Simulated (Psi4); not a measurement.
# CH5Si (SMILES [CH2][SiH3]) at UCCSD(T)/def2-SVP (sweep point 6)

Aim: the vertical ionisation energy of CH5Si at UCCSD(T)/def2-SVP (sweep point 6), from 2 runs. 

Program for the calculation: Psi4 1.11.

4 further runs of the same task are left out: 4 set aside as unsound or not needed.

**1. The molecule**

The species is CH5Si (7 atoms), meant as a doublet with charge 0. SMILES: `[CH2][SiH3]`. The shape is that of a PBE0-D4/def2-TZVP optimisation.

Bond lengths: C1–Si2 1.840 Å, C1–H3 1.085 Å, C1–H4 1.085 Å, Si2–H5 1.492 Å, Si2–H6 1.487 Å, Si2–H7 1.487 Å. Angles: C1–Si2–H5 111.3°, C1–Si2–H6 110.4°, C1–Si2–H7 110.3°, Si2–C1–H3 122.6°, Si2–C1–H4 122.6°, H5–Si2–H6 107.7°, H5–Si2–H7 107.7°, H6–Si2–H7 109.4°, H3–C1–H4 114.8°.

**2. The energy at UCCSD(T)/def2-SVP (sweep point 6)**

Input file job.dat:

```
memory 1.6 GB

molecule {
  0 2
  C     -0.172600    -1.103000     0.047400
  Si     0.132300     0.709800    -0.029000
  H     -1.139000    -1.522200     0.308500
  H      0.588300    -1.834800    -0.203800
  H     -0.191200     1.256600    -1.379100
  H     -0.719700     1.420100     0.961800
  H      1.563100     1.005600     0.248500
  symmetry c1
}

set basis def2-SVP
set reference uhf
set puream true
set scf_type pk
set num_frozen_docc 6
set d_convergence 1e-08
set e_convergence 1e-08
set maxiter 150

e_tot, wfn = energy('ccsd(t)', return_wfn=True)
```

Launch:

```
$ psi4 -i job.dat -o job.out -n 1
```

job.out:

```text
[...]
  Running in c1 symmetry.
[...]
  Nuclear repulsion =   56.021931243613906
[...]
  Multiplicity = 2
[...]
  Nalpha       = 13
  Nbeta        = 12
[...]
    Number of basis functions: 57
[...]
   @UHF iter   1:  -329.47221201540566   -6.97759e-01   4.41473e-03 DIIS/ADIIS
[...]
   @UHF iter  13:  -329.54292570560784   -5.45697e-12   7.90518e-09 DIIS
[...]
   @S^2 Observed:                7.604323758E-01
[...]
    Orbital Energies [Eh]
    ---------------------
    Alpha Occupied:
       1A    -68.750768     2A    -11.242090     3A     -6.122808
       4A     -4.233346     5A     -4.233064     6A     -4.232591
       7A     -0.944006     8A     -0.704222     9A     -0.591741
      10A     -0.501585    11A     -0.496495    12A     -0.474369
      13A     -0.386045
    Alpha Virtual:
      14A      0.162708    15A      0.193455    16A      0.208736
      17A      0.233602    18A      0.253974    19A      0.271985
      20A      0.365823    21A      0.467291    22A      0.471264
      23A      0.552638    24A      0.597739    25A      0.634475
[...]
  @UHF Final Energy:  -329.54292570560784
   => Energetics <=
    Nuclear Repulsion Energy =             56.0219312436139063
    One-Electron Energy =                -565.8638146813011645
    Two-Electron Energy =                 180.2989577320794297
    Total Energy =                       -329.5429257056078427
  UHF NO Occupations:
  HONO-2 :   11  A 1.9991602
  HONO-1 :   12  A 1.9967480
[...]
 Multipole Moments:
 ------------------------------------------------------------------------------------
     Multipole            Electronic (a.u.)      Nuclear  (a.u.)        Total (a.u.)
 ------------------------------------------------------------------------------------
 L = 1.  Multiply by 2.5417464519 to convert [e a0] to [Debye]
 Dipole X            :          0.0358440           -0.0831940           -0.0473500
 Dipole Y            :          0.1249445           -0.4065953           -0.2816508
 Dipole Z            :          0.0386864           -0.0285948            0.0100916
 Magnitude           :                                                    0.2857815
[...]
      * MP2 total energy                      = -329.764209860712185
[...]
      * CCSD total energy                     = -329.806336485360930
[...]
      * CCSD(T) total energy                     = -329.812132384602364
[...]
```

It took 12 s on 1 thread of Intel Xeon Platinum 8488C (Sapphire Rapids), shared host; peak memory 0.27 GiB.

**3. The singlet cation**

Input file ch5si.inp:

```
memory 1.6 GB

molecule {
  1 1
  C     -0.172600    -1.103000     0.047400
  Si     0.132300     0.709800    -0.029000
  H     -1.139000    -1.522200     0.308500
  H      0.588300    -1.834800    -0.203800
  H     -0.191200     1.256600    -1.379100
  H     -0.719700     1.420100     0.961800
  H      1.563100     1.005600     0.248500
  symmetry c1
}

set {
  basis           def2-SVP
  puream          true
  scf_type        pk
  num_frozen_docc 6
  d_convergence   1e-08
  e_convergence   1e-08
}

result, w = energy("ccsd(t)", return_wfn=True)
print_variables()
```

Launch:

```
$ psi4 ch5si.inp ch5si.out -n 1
```

ch5si.out:

```text
[...]
  Running in c1 symmetry.
[...]
  Nuclear repulsion =   56.021931243613906
[...]
  Multiplicity = 1
[...]
  Nalpha       = 12
  Nbeta        = 12
[...]
    Number of basis functions: 57
[...]
   @RHF iter   1:  -329.15453049334553   -3.80077e-01   3.66469e-03 ADIIS/DIIS
[...]
   @RHF iter  11:  -329.21532388484064   -7.50333e-12   7.51330e-09 DIIS
[...]
    Orbital Energies [Eh]
    ---------------------
    Doubly Occupied:
       1A    -68.975272     2A    -11.629148     3A     -6.351741
       4A     -4.462717     5A     -4.461143     6A     -4.460654
       7A     -1.228620     8A     -0.958090     9A     -0.917508
      10A     -0.779333    11A     -0.691099    12A     -0.680954
[...]
  @RHF Final Energy:  -329.21532388484064
   => Energetics <=
    Nuclear Repulsion Energy =             56.0219312436139063
    One-Electron Energy =                -559.2819552748385377
    Two-Electron Energy =                 174.0447001463839740
    Total Energy =                       -329.2153238848407000
[...]
 Multipole Moments:
 ------------------------------------------------------------------------------------
     Multipole            Electronic (a.u.)      Nuclear  (a.u.)        Total (a.u.)
 ------------------------------------------------------------------------------------
 L = 1.  Multiply by 2.5417464519 to convert [e a0] to [Debye]
 Dipole X            :         -0.2210182           -0.0831940           -0.3042122
 Dipole Y            :         -1.2486898           -0.4065953           -1.6552852
 Dipole Z            :          0.0226143           -0.0285948           -0.0059805
 Magnitude           :                                                    1.6830181
[...]
      * MP2 total energy                      = -329.420688366590639
[...]
      * CCSD total energy                     = -329.466950509833509
[...]
      * CCSD(T) total energy                  = -329.473314763292819
[...]
```

Run time: 8.4 s. Hardware: 1 thread of Intel Xeon Platinum 8488C (Sapphire Rapids), shared host; peak memory 0.26 GiB.

**4. What came out**

At UCCSD(T)/def2-SVP (sweep point 6), 6 core orbitals frozen:

```
                                                                 quantity          value
                                              doublet CH5Si: total energy  -329.81213 Eh
doublet CH5Si: HOMO energy (Hartree–Fock orbitals) (highest over α and β)      -10.50 eV
 doublet CH5Si: LUMO energy (Hartree–Fock orbitals) (lowest over α and β)        2.48 eV
               doublet CH5Si: correlation energy (6 core orbitals frozen)     -269.2 mEh
                                            doublet CH5Si: (T) correction      -5.80 mEh
                         doublet CH5Si: ⟨S²⟩ of the reference determinant          0.760
                                             doublet CH5Si: T1 diagnostic          0.016
                                             singlet cation: total energy  -329.47331 Eh
                      singlet cation: HOMO energy (Hartree–Fock orbitals)      -18.53 eV
                      singlet cation: LUMO energy (Hartree–Fock orbitals)       -7.36 eV
                    singlet cation: HOMO–LUMO gap (Hartree–Fock orbitals)       11.17 eV
              singlet cation: correlation energy (6 core orbitals frozen)     -258.0 mEh
                                           singlet cation: (T) correction      -6.36 mEh
                                            singlet cation: T1 diagnostic          0.029
                       vertical ionisation energy (to the singlet cation)       9.220 eV
```

What this shows: Removing an electron at fixed nuclei costs 9.22 eV (213 kcal/mol). Only the singlet of the ionised species was computed; a triplet could lie lower. The triples (doublet CH5Si) make up 2.2 % of the correlation energy. The T1 diagnostic (singlet cation) of 0.029 is above the customary mark for such species, so a single reference may not serve. The triples (singlet cation) make up 2.5 % of the correlation energy.
